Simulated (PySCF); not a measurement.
## Basis-set dependence of excited states

Compound: C₄H₅FO.
Cartesian coordinates in Å at the PBE0-D3(BJ)/def2-SVP level; atoms count from 1:
```
atom  x, y, z in Å
O1     2.2044    0.4269    0.4223
C2     1.0541    0.2402    0.1613
C3    -0.1301    1.1586   -0.1196
C4    -1.0400   -0.0503    0.1592
F5    -2.0028   -0.2809   -0.7789
C6     0.1691   -1.0004    0.1044
H7    -0.2287    2.0695    0.4882
H8    -0.1721    1.4283   -1.1883
H9    -1.5179   -0.0137    1.1515
H10    0.2309   -1.4816   -0.8862
H11    0.3019   -1.7621    0.8862
```

TDDFT with PBE0 (PySCF), vertical singlets, core orbitals frozen in the response, spherical d and f functions. Geometry: PBE0-D3(BJ)/def2-SVP, one conformer, isolated molecule.

```
      basis  functions  diffuse  S1 (eV)  S2 (eV)  S3 (eV)  S4 (eV)  S5 (eV)  LUMO (eV)  α (au)
     6-31G*         94       no     4.27     7.14     7.36     8.54     8.89      -0.61    40.9
   def2-SVP        109       no     4.27     7.16     7.38     7.94     8.38      -0.81    41.5
    6-31+G*        118      yes     4.28     6.81     7.08     7.14     7.35      -1.00    46.7
  def2-SVPD        166      yes     4.26     7.08     7.11     7.33     7.47      -1.09    49.1
aug-cc-pVDZ        183      yes     4.23     6.38     6.82     7.04     7.04      -1.05    50.0
  def2-TZVP        216       no     4.25     7.07     7.31     7.43     7.81      -0.98    47.2
 def2-TZVPD        273      yes     4.24     6.65     7.05     7.09     7.27      -1.05    50.1
```

Problem. How much do these states and the polarisability depend on the basis?

Solution. States are compared by their number. Against the largest diffuse basis here (def2-TZVPD, itself not a converged limit), sets without diffuse functions differ by up to 0.03 eV in S1 and 1.62 eV in S5; the smaller diffuse sets differ by up to 0.04 and 0.23 eV. State by state, the largest deviation of a set without diffuse functions is S1 0.03, S2 0.51, S3 0.33, S4 1.45, S5 1.62 eV. The same number needn't mean the same state in each row. Against def2-TZVPD the polarisability deviates by -18% in 6-31G*, -17% in def2-SVP, -7% in 6-31+G*, -2% in def2-SVPD, 0% in aug-cc-pVDZ, -6% in def2-TZVP. A single + in a Pople set puts diffuse functions on heavy atoms only.

Wall-clock times with 11 atoms in the input: TDDFT PBE0/6-31G*, 8.3 s; TDDFT PBE0/def2-SVP, 10 s; TDDFT PBE0/6-31+G*, 12 s; TDDFT PBE0/aug-cc-pVDZ, 22 s; TDDFT PBE0/def2-TZVP, 28 s; TDDFT PBE0/def2-SVPD, 36 s; TDDFT PBE0/def2-TZVPD, 42 s. They ran on one thread (processor not recorded). The times give a sense of scale, and aren't a controlled comparison.
